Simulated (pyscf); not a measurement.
**Elimination: H₃C–CH=NH → methane (CH₄) + hydrogen cyanide (HC≡N)**

Gas phase, singlet surface, charge 0. Bonds broken: C1–C2, N3–H8. Bonds formed: C1–H8. Single points on ωB97X-D3(BJ)/def2-SVP structures (PySCF, gas phase). Correlated levels are frozen-core, on RHF or UHF. ΔMP2 is the change of the MP2 total energy from the triple- to the quadruple-zeta basis.

Transition state (Å):

```xyz
8

C     -1.6162     0.5714    -0.1853
C      0.3976    -0.5514    -0.2700
N      0.0755    -0.7734    -1.4038
H     -1.6788    -0.4905     0.0153
H     -2.3952     1.1685     0.3127
H     -0.7854     1.1550    -0.5605
H      1.1514    -0.6905     0.5017
H     -0.9782    -0.2395    -1.5128
```

One imaginary mode, 1320i cm⁻¹; descent along it reached the two sides named, in the forms told below.

| bond | change | reactant side (Å) | saddle | product side |
|---|---|---|---|---|
| C1–C2 | breaks | 1.513 | 2.307 | 3.6 |
| N3–H8 | breaks | 1.029 | 1.186 | 2.9 |
| C1–H8 | forms | 2.533 | 1.681 | 1.099 |

Electronic energies relative to one minimum of the reactant (kJ/mol); another form of H₃C–CH=NH lies a few kJ/mol lower at ωB97X-D3(BJ)/def2-TZVP:

```
level                             barrier  reaction energy  reverse barrier
--------------------------------  -------  ---------------  ---------------
ωB97X-D3(BJ)/def2-TZVP              446.9            +40.1            406.7
PBE/def2-TZVP                       382.3            +44.1            338.2
r²SCAN/def2-TZVP                    401.9            +42.6            359.2
B3LYP-D3(BJ)/def2-TZVP              410.8            +32.8            378.0
PBE0-D3(BJ)/def2-TZVP               424.4            +56.3            368.1
M06-2X/def2-TZVP                    428.4            +31.6            396.8
ωB97M-D3(BJ)/def2-TZVP              428.7            +31.4            397.3
HF/def2-TZVP                        527.7             +8.3            519.4
MP2/def2-QZVPP                      400.6            +17.3            383.3
CCSD/def2-TZVPP                     437.9            +20.2            417.7
CCSD(T)/def2-TZVPP                  410.6            +20.6            390.0
CCSD(T)/def2-TZVPP + ΔMP2(QZVPP)    411.6            +24.3            387.3
```

With CCSD(T)/def2-TZVPP + ΔMP2(QZVPP) energies and thermal terms (ideal gas, 1 atm, RRHO with modes under 100 cm⁻¹ raised to 100, one conformer, R ln 2 for chiral ones without a mode under 150 cm⁻¹), in kJ/mol:

```tsv
T (K)	ΔH‡	ΔG‡	ΔH	ΔG
298	391.2	391.4	+10.5	-26.6
600	392.8	391.0	+11.9	-65.0
900	393.3	390.0	+10.3	-103.1
1200	392.9	388.9	+7.5	-140.5
```

On the reactant side the descent ends in a point that may be a rotor saddle (no frequency run), 5.8 kJ/mol over the reactant minimum used here and 441.1 kJ/mol under the saddle at ωB97X-D3(BJ)/def2-TZVP. The same reactants have a lower exit, to H₂C=CH–NH₂ (barrier +280.3 kJ/mol at ωB97M-D3(BJ)/def2-TZVP, against +428.7 kJ/mol here). One saddle was located; it need not be the lowest between these sides. The CCSD(T) − MP2 part came from the unnamed code, without density fitting, on the same reference.
